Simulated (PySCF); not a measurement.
Donors bound to Zr(OH)4. All species are isolated molecules in the gas phase. One relaxed conformer stands for each flexible species; it need not be the lowest. Strings in code marks are SMILES.

Calculation: PBE-D3(BJ)/def2-TZVP // PBE-D3(BJ)/def2-SVP (PySCF). 

```tsv
species	HOMO–LUMO gap (eV)	HOMO (eV)
free base CH3OH (`CO`)	6.34	-6.19
adduct with O(CH3)2 ([Zr(OH)4(O(CH3)2)])	[?]	-6.38
adduct with pyridine ([Zr(OH)4(pyridine)])	3.93	-6.20
```

Some entries are withheld; supply them.


- adduct with O(CH3)2 ([Zr(OH)4(O(CH3)2)]), HOMO–LUMO gap (eV): 5.77
